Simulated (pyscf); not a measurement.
Thermochemistry of product channels of H₃C–Zn–CH₃ + CH₃• on the doublet surface, in kJ/mol, from ωB97M-D3(BJ)/def2-TZVP energies (ideal gas, 1 atm, RRHO with modes under 100 cm⁻¹ raised to 100, one conformer, R ln 2 for chiral ones without a mode under 150 cm⁻¹). Single points on ωB97X-D3(BJ)/def2-SVP structures (PySCF, gas phase).

```csv
products,ΔE,ΔH(298 K),ΔG(298 K),ΔG(1200 K)
H₃C–CH₃ + [H₃C–Zn]•,-95.2,-77.3,-74.3,-50.8
CH₄ + [H₃C–CH₂–Zn]•,-87.9,-70.5,-68.3,-48.3
```

These are energies of the channels, which say nothing of barriers. Elements up to Kr have no core potential and no relativistic terms here.
